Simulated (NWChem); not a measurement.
Total energies of trifluoromethane (CHF3)

SMILES: FC(F)F
```xyz
5

F      0.0778    -0.6307     1.0784
C     -0.3318     0.0262     0.0000
F      0.0778    -0.6307    -1.0784
F      0.2246     1.2314     0.0000
H     -1.4316     0.1128     0.0000
```
Charge 0, spin multiplicity 1.

Everything below was run with NWChem. All single points use one geometry, from PBE0/def2-SVP, a minimum by its harmonic frequencies.

Basis set: def2-TZVP (130 functions).

```
method  total energy (Ha)  relative cost
------  -----------------  -------------
RHF            -336.92556              1
MP2            -337.82879        under 3
B2PLYP         -338.20257              3
PBE            -338.06529        under 3
B3LYP          -338.39324        under 3
M06-2X         -338.27587        under 3
```

Total energies of different functionals aren't comparable as a measure of quality: only differences taken within one method are. Relative cost: rough, from shared machines, SCF included, RHF = 1.

The correlated methods keep 4 core orbitals frozen. B3LYP has NWChem's definition, with VWN1-RPA local correlation.
